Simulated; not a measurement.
Rock-salt ScN was calculated with PBEsol-D3(BJ) (plane waves, PAW).

Run with plane-wave cutoff 520 eV, 14×14×14 k mesh, Fermi–Dirac smearing 0.01 eV, scalar-relativistic PAW data made under PBE.

Cell (relaxed at this level):

```cif
data_NSc
_chemical_formula_sum 'Sc1 N1'
_space_group_name_H-M_alt 'P 1'
_space_group_IT_number 1
_cell_length_a 3.13285
_cell_length_b 3.13285
_cell_length_c 3.13285
_cell_angle_alpha 60.000
_cell_angle_beta 60.000
_cell_angle_gamma 60.000
loop_
_space_group_symop_operation_xyz
  'x, y, z'
loop_
_atom_site_label
_atom_site_type_symbol
_atom_site_fract_x
_atom_site_fract_y
_atom_site_fract_z
_atom_site_occupancy
Sc1 Sc 0.00000 0.00000 0.00000 1
N1 N 0.50000 0.50000 0.50000 1
```

**Question.** Estimate the bulk modulus and pressure derivative B′ of the bulk modulus that the calculation returns.

**Answer.** 
bulk modulus: 224 GPa
pressure derivative B′ of the bulk modulus: 4.0

The run finds no gap.

Note: the gap of the solid is closed in this run; this level leaves the solid without a gap, although one is measured.

Static lattice: no zero-point or thermal effects.

Computing time: very roughly 29 core-seconds.

The program is a quantum-chemistry and plane-wave code.
